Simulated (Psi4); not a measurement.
# O2 (oxygen): U-wB97M-V/6-31G(d) (spherical functions, sweep point 6)

Aim: the vertical electron affinity of O2 (oxygen) at U-wB97M-V/6-31G* (spherical functions, sweep point 6), from 2 runs. 

The calculation is run with Psi4 1.11.

4 further runs of the same task are left out: 4 set aside as unsound or not needed.

### 1 The structure to begin with

O2 has 2 atoms, charge 0, and is taken as a triplet. SMILES: `O=O`. Geometry: relaxed at GFN2-xTB.

Bond lengths: O1–O2 1.210 Å.

### 2 The energy at U-wB97M-V/6-31G(d) (spherical functions, sweep point 6)

Contents of o2.inp:

```
memory 1600 mb

molecule {
  0 3
  O      0.516930    -0.167240     0.266250
  O     -0.516930     0.167240    -0.266250
  units angstrom
  symmetry c1
}

set basis 6-31G*
set reference uks
set puream true
set scf_type pk
set dft_radial_points 99
set dft_spherical_points 590
set maxiter 150

energy('wb97m-v')
print_variables()
```

On the command line:

```
$ psi4 o2.inp o2.out -n 1
```

o2.out:

```text
[...]
  Running in c1 symmetry.
[...]
  Nuclear repulsion =   27.987630519836703
[...]
  Multiplicity = 3
[...]
  Nalpha       = 9
  Nbeta        = 7
[...]
    Number of basis functions: 28
[...]
   @UKS iter   1:  -150.25848502574371   -5.34392e-01   7.43766e-03 DIIS/ADIIS
[...]
   @UKS iter   7:  -150.27869590780156   -8.34206e-10   7.45104e-08 DIIS
[...]
   @S^2 Observed:                2.006264470E+00
[...]
    Orbital Energies [Eh]
    ---------------------
    Alpha Occupied:
       1A    -19.508075     2A    -19.508037     3A     -1.430344
       4A     -0.956266     5A     -0.667605     6A     -0.667605
       7A     -0.655032     8A     -0.406022     9A     -0.406022
    Alpha Virtual:
      10A      0.315521    11A      0.858267    12A      0.895966
      13A      0.895966    14A      0.966198    15A      0.997834
      16A      1.014320    17A      1.014320    18A      1.529535
      19A      1.595084    20A      1.595084    21A      1.625857
      22A      1.625857    23A      2.010391    24A      2.010392
      25A      2.561683    26A      2.652012    27A      2.652012
[...]
  @UKS Final Energy:  -150.27869590780156
   => Energetics <=
    Nuclear Repulsion Energy =             27.9876305198367028
    One-Electron Energy =                -261.5940073360536644
    Two-Electron Energy =                  95.6862869179289675
    DFT Exchange-Correlation Energy =     -12.4263649945809913
    Empirical Dispersion Energy =           0.0000000000000000
    VV10 Nonlocal Energy =                  0.0677589850673965
    Total Energy =                       -150.2786959078015627
[...]
 Multipole Moments:
 ------------------------------------------------------------------------------------
     Multipole            Electronic (a.u.)      Nuclear  (a.u.)        Total (a.u.)
 ------------------------------------------------------------------------------------
 L = 1.  Multiply by 2.5417464519 to convert [e a0] to [Debye]
 Dipole X            :         -0.0000000            0.0000000           -0.0000000
 Dipole Y            :         -0.0000000            0.0000000           -0.0000000
 Dipole Z            :          0.0000000            0.0000000            0.0000000
 Magnitude           :                                                    0.0000000
[...]
```

It took 6.9 s on 1 thread of Intel Xeon Platinum 8488C (Sapphire Rapids), shared host; peak memory 0.42 GiB.

### 3 The doublet anion

Contents of calc.dat:

```
memory 1600 MB

molecule molecule1 {
  -1 2
  O      0.516930    -0.167240     0.266250
  O     -0.516930     0.167240    -0.266250
  symmetry c1
}

set {
  basis 6-31G*
  reference uks
  puream true
  scf_type pk
  dft_radial_points 99
  dft_spherical_points 590
  maxiter 150
}

energy("wb97m-v")
print_variables()
```

On the command line:

```
$ psi4 -i calc.dat -o calc.out -n 1
```

calc.out:

```text
[...]
  Running in c1 symmetry.
[...]
  Nuclear repulsion =   27.987630519836703
[...]
  Multiplicity = 2
[...]
  Nalpha       = 9
  Nbeta        = 8
[...]
    Number of basis functions: 28
[...]
   @UKS iter   1:  -150.15376756273150   -4.29674e-01   1.56144e-02 DIIS/ADIIS
[...]
   @UKS iter   7:  -150.23323502852310   -5.30446e-09   2.49819e-07 DIIS
[...]
   @S^2 Observed:                7.521600164E-01
[...]
    Orbital Energies [Eh]
    ---------------------
    Alpha Occupied:
       1A    -19.011197     2A    -19.011166     3A     -0.959000
       4A     -0.499392     5A     -0.225510     6A     -0.208055
       7A     -0.192228     8A      0.040908     9A      0.075726
    Alpha Virtual:
      10A      0.743162    11A      1.239438    12A      1.286729
      13A      1.313608    14A      1.340440    15A      1.389826
      16A      1.405966    17A      1.414601    18A      1.921668
      19A      2.019136    20A      2.047356    21A      2.063279
      22A      2.063518    23A      2.449256    24A      2.449537
      25A      3.007302    26A      3.068052    27A      3.096746
[...]
  @UKS Final Energy:  -150.23323502852310
   => Energetics <=
    Nuclear Repulsion Energy =             27.9876305198367028
    One-Electron Energy =                -268.7143659279673784
    Two-Electron Energy =                 103.1032894943131311
    DFT Exchange-Correlation Energy =     -12.6808651185584154
    Empirical Dispersion Energy =           0.0000000000000000
    VV10 Nonlocal Energy =                  0.0710760038528776
    Total Energy =                       -150.2332350285230689
[...]
 Multipole Moments:
 ------------------------------------------------------------------------------------
     Multipole            Electronic (a.u.)      Nuclear  (a.u.)        Total (a.u.)
 ------------------------------------------------------------------------------------
 L = 1.  Multiply by 2.5417464519 to convert [e a0] to [Debye]
 Dipole X            :          0.0000000            0.0000000            0.0000000
 Dipole Y            :         -0.0000000            0.0000000           -0.0000000
 Dipole Z            :         -0.0000000            0.0000000           -0.0000000
 Magnitude           :                                                    0.0000000
[...]
```

Run time: 6.9 s. Hardware: 1 thread of Intel Xeon Platinum 8488C (Sapphire Rapids), shared host; peak memory 0.42 GiB.

### 4 Results

Level: U-wB97M-V/6-31G* (spherical functions, sweep point 6).

| quantity | value |
| --- | --- |
| triplet O2: total energy | -150.27870 Eh |
| triplet O2: dipole moment | 0.00 D |
| triplet O2: HOMO energy (highest over α and β) | -11.05 eV |
| triplet O2: LUMO energy (lowest over α and β) | -0.09 eV |
| triplet O2: ⟨S²⟩ | 2.006 |
| doublet anion: total energy | -150.23324 Eh |
| doublet anion: HOMO energy (highest over α and β) | 2.57 eV |
| doublet anion: LUMO energy (lowest over α and β) | 11.19 eV |
| doublet anion: ⟨S²⟩ | 0.752 |
| vertical electron affinity (to the doublet anion) | -1.237 eV |

The anion lies 1.24 eV (119 kJ/mol) above the neutral: the electron isn't bound at this level, and such a value depends on the basis. Without diffuse functions anions come out too high. The HOMO (doublet anion) lies at positive energy, 2.57 eV; only total energies tell whether the electron is bound.
